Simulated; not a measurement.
Input:

Input:
```yaml
crystal:
  periodic: [false, false, false]
  atoms:
    - {symbol: Si, position_ang: [-0.00000000, -0.00000000, -0.55023231]}
    - {symbol: O, position_ang: [0.00000000, 0.00000000, 0.96290654]}
basis:
  gaussian:
    orbitals: def2-SVP
magnetization: {spin_polarized: false}
correlation: {method: ccsd_t, electrons: outside_noble_gas}
```

Question: Which total energy does the run end on?

Answer: -363.92415 Eh (CCSD(T)/def2-SVP). The basis has 32 functions.
